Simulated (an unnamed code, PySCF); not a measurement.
The pair A = NH3 (SMILES N) (first 4 atoms), B = C2H4 (SMILES C=C); geometry from B3LYP-D3(BJ)/def2-TZVP.
(charge 0, multiplicity 1):
| atom | x (Å) | y (Å) | z (Å) |
|---|---|---|---|
| N | 0.1230 | -0.0871 | -0.1661 |
| H | 0.3289 | 0.7078 | -0.7604 |
| H | 0.7236 | -0.8490 | -0.4598 |
| H | -0.8335 | -0.3655 | -0.3544 |
| C | -0.4354 | -0.3096 | 4.1403 |
| C | 0.3588 | 0.4238 | 3.3729 |
| H | -1.1262 | -1.0290 | 3.7157 |
| H | -0.4311 | -0.2251 | 5.2209 |
| H | 1.0471 | 1.1409 | 3.8068 |
| H | 0.3519 | 0.3355 | 2.2916 |

Correlated levels freeze the cores. Rows in 6-31G* carry no dispersion term and start afresh at each structure (6-31G* with six Cartesian d functions). MP2/6-31G* freezes PySCF's default core.

The values were computed with the unnamed code with Gaussian orbitals; PySCF for 6-31G* rows.

Total energies (hartree), monomers frozen at their geometry in the pair:

```
structure              PBE/def2-TZVPPD    MP2/6-31G*  CCSD(T)/aug-cc-pVDZ
---------------------  ---------------  ------------  -------------------
AB                        -135.0164217  -134.6423281         -134.7965233
A in the pair's basis      -56.5128139   -56.3556929          -56.4262637
B in the pair's basis      -78.5018366   -78.2850990          -78.3686742
A                          -56.5126245   -56.3541333          -56.4252543
B                          -78.5018220   -78.2848644          -78.3682801
```

### Question
Work out the interaction energy without and with the counterpoise correction, and the superposition error, for each level.

### Answer

E(AB) − E(A) − E(B), times 627.509 kcal/mol, with the monomers in their own basis and then in the pair's basis:
- PBE/def2-TZVPPD: -1.24 uncorrected, -1.11 corrected; the monomers gain 0.13 kcal/mol from borrowed functions
- MP2/6-31G*: -2.09 uncorrected, -0.96 corrected; the monomers gain 1.13 kcal/mol from borrowed functions
- CCSD(T)/aug-cc-pVDZ: -1.88 uncorrected, -0.99 corrected; the monomers gain 0.88 kcal/mol from borrowed functions
